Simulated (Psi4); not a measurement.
# wB97X-D/pcseg-0 (sweep point 1) run of C2H4OS (thioacetic acid)

Aim: the vertical electron affinity of C2H4OS (thioacetic acid) at wB97X-D/pcseg-0 (sweep point 1), from 2 runs. 

Program for the calculation: Psi4 1.11.

## (1) The system as given

C2H4OS has 8 atoms, charge 0, and is taken as a singlet. SMILES: `CC(=O)S`. The coordinates come from a PBE0-D4/def2-TZVP relaxation. This is one conformer, not always the lowest.

Bond lengths: C1–C2 1.502 Å, C2–O3 1.197 Å, C2–S4 1.790 Å, C1–H5 1.089 Å, C1–H6 1.091 Å, C1–H7 1.093 Å, S4–H8 1.343 Å. Angles: C1–C2–O3 124.3°, C1–C2–S4 112.8°, O3–C2–S4 122.9°, C2–C1–H5 109.1°, C2–C1–H6 111.9°, C2–C1–H7 108.4°, C2–S4–H8 94.2°, H5–C1–H6 110.6°, H5–C1–H7 108.7°, H6–C1–H7 108.0°.

## (2) The energy at wB97X-D/pcseg-0 (sweep point 1)

calc.in

```
memory 1.6 GB

molecule system {
  C      0.01770673     1.99402011    -0.00351489
  C      0.52653439    -0.77854827    -0.33569095
  O      2.18286044    -1.62686522    -1.62115825
  S     -1.66394165    -2.72254733     1.35599188
  H      1.75355246     3.04427320    -0.34963713
  H     -0.72595719     2.42003997     1.87071548
  H     -1.39456119     2.56830788    -1.39837843
  H     -0.69621290    -4.89871814     0.48167229
  units au
  symmetry c1
}

set {
  basis pcseg-0
  reference rks
  puream true
  scf_type pk
  dft_radial_points 99
  dft_spherical_points 590
}

energy_value, wavefunction = energy('wb97x-d', return_wfn=True)
```

Command:

```bash
$ psi4 -n 1 calc.in calc.out
```

calc.out:

```text
[...]
  Running in c1 symmetry.
[...]
  Nuclear repulsion =  154.200136275629688
[...]
  Multiplicity = 1
[...]
  Nalpha       = 20
  Nbeta        = 20
[...]
    Number of basis functions: 48
[...]
   @RKS iter   1:  -550.89744468091260   -2.42324e-01   1.30420e-02 ADIIS/DIIS
[...]
   @RKS iter   9:  -551.06684728113328   -3.53102e-08   8.65145e-07 DIIS
[...]
    Orbital Energies [Eh]
    ---------------------
    Doubly Occupied:
       1A    -89.006568     2A    -19.283915     3A    -10.435033
       4A    -10.317629     5A     -7.987018     6A     -6.049755
       7A     -6.044464     8A     -6.037992     9A     -1.211226
      10A     -0.914124    11A     -0.851666    12A     -0.652161
      13A     -0.583291    14A     -0.567881    15A     -0.554798
      16A     -0.496332    17A     -0.479660    18A     -0.468849
      19A     -0.362101    20A     -0.353975
[...]
  @RKS Final Energy:  -551.06684728113328
   => Energetics <=
    Nuclear Repulsion Energy =            154.2001362756296885
    One-Electron Energy =               -1062.5849744190577439
    Two-Electron Energy =                 390.4083917002499220
    DFT Exchange-Correlation Energy =     -33.0886297102829232
    Empirical Dispersion Energy =          -0.0017711276722115
    VV10 Nonlocal Energy =                  0.0000000000000000
    Total Energy =                       -551.0668472811332776
[...]
 Multipole Moments:
 ------------------------------------------------------------------------------------
     Multipole            Electronic (a.u.)      Nuclear  (a.u.)        Total (a.u.)
 ------------------------------------------------------------------------------------
 L = 1.  Multiply by 2.5417464519 to convert [e a0] to [Debye]
 Dipole X            :         -0.1192863           -0.2074473           -0.3267336
 Dipole Y            :         -3.6327412            4.0221651            0.3894239
 Dipole Z            :          0.2191325           -0.0529574            0.1661751
 Magnitude           :                                                    0.5348084
[...]
```

Run time: 12 s. Hardware: 1 thread of Intel Xeon Platinum 8259CL at 2.50GHz (Skylake/Cascade Lake), shared host; peak memory 0.74 GiB.

## (3) The doublet anion at the same level

job.in

```
memory 1.6 GB

molecule mol {
  -1 2
  C      0.01770673     1.99402011    -0.00351489
  C      0.52653439    -0.77854827    -0.33569095
  O      2.18286044    -1.62686522    -1.62115825
  S     -1.66394165    -2.72254733     1.35599188
  H      1.75355246     3.04427320    -0.34963713
  H     -0.72595719     2.42003997     1.87071548
  H     -1.39456119     2.56830788    -1.39837843
  H     -0.69621290    -4.89871814     0.48167229
  units au
  symmetry c1
}

set basis pcseg-0
set reference uks
set puream true
set scf_type pk
set dft_radial_points 99
set dft_spherical_points 590
set maxiter 100

e_tot = energy('wb97x-d')
print_variables()
```

Command:

```bash
$ psi4 -n 1 job.in job.out
```

job.out:

```text
[...]
  Running in c1 symmetry.
[...]
  Nuclear repulsion =  154.200136275629688
[...]
  Multiplicity = 2
[...]
  Nalpha       = 21
  Nbeta        = 20
[...]
    Number of basis functions: 48
[...]
   @UKS iter   1:  -550.74971738874081   -9.45966e-02   1.54826e-02 DIIS/ADIIS
[...]
   @UKS iter  12:  -550.99894185376445   -6.50135e-08   4.72251e-07 DIIS
[...]
   @S^2 Observed:                7.528740084E-01
[...]
    Orbital Energies [Eh]
    ---------------------
    Alpha Occupied:
       1A    -88.757536     2A    -18.947384     3A    -10.090090
       4A    -10.084986     5A     -7.737227     6A     -5.800643
       7A     -5.794979     8A     -5.788481     9A     -0.895084
      10A     -0.655257    11A     -0.608181    12A     -0.405787
      13A     -0.330871    14A     -0.323658    15A     -0.278922
      16A     -0.255961    17A     -0.225285    18A     -0.222162
      19A     -0.128824    20A     -0.076433    21A      0.092494
    Alpha Virtual:
      22A      0.307138    23A      0.353530    24A      0.385711
      25A      0.419021    26A      0.428674    27A      0.589540
[...]
  @UKS Final Energy:  -550.99894185376445
   => Energetics <=
    Nuclear Repulsion Energy =            154.2001362756296885
    One-Electron Energy =               -1073.0893383957536571
    Two-Electron Energy =                 401.2053510233590714
    DFT Exchange-Correlation Energy =     -33.3133196293272960
    Empirical Dispersion Energy =          -0.0017711276722115
    VV10 Nonlocal Energy =                  0.0000000000000000
    Total Energy =                       -550.9989418537644497
[...]
 Multipole Moments:
 ------------------------------------------------------------------------------------
     Multipole            Electronic (a.u.)      Nuclear  (a.u.)        Total (a.u.)
 ------------------------------------------------------------------------------------
 L = 1.  Multiply by 2.5417464519 to convert [e a0] to [Debye]
 Dipole X            :         -0.3642186           -0.2074473           -0.5716659
 Dipole Y            :         -4.0346493            4.0221651           -0.0124842
 Dipole Z            :          0.4928524           -0.0529574            0.4398950
 Magnitude           :                                                    0.7214328
[...]
```

Wall time 20 s (1 thread of Intel Xeon Platinum 8259CL at 2.50GHz (Skylake/Cascade Lake), shared host); peak memory 0.74 GiB.

## (4) Outcome

Level: wB97X-D/pcseg-0 (sweep point 1).

| quantity | value |
| --- | --- |
| singlet C2H4OS: total energy | -551.06685 Eh |
| singlet C2H4OS: dipole moment | 1.36 D |
| singlet C2H4OS: HOMO energy | -9.63 eV |
| singlet C2H4OS: LUMO energy | 1.21 eV |
| singlet C2H4OS: HOMO–LUMO gap | 10.84 eV |
| singlet C2H4OS: dispersion energy | -4.65 kJ/mol |
| doublet anion: total energy | -550.99894 Eh |
| doublet anion: HOMO energy (highest over α and β) | 2.52 eV |
| doublet anion: LUMO energy (lowest over α and β) | 8.36 eV |
| doublet anion: dispersion energy | -4.65 kJ/mol |
| doublet anion: ⟨S²⟩ | 0.753 |
| vertical electron affinity (to the doublet anion) | -1.848 eV |

**Reading.** The anion lies 1.85 eV (43 kcal/mol) above the neutral: the electron isn't bound at this level, and such a value depends on the basis. Without diffuse functions anions come out too high. The HOMO (doublet anion) lies at positive energy, 2.52 eV; only total energies tell whether the electron is bound.
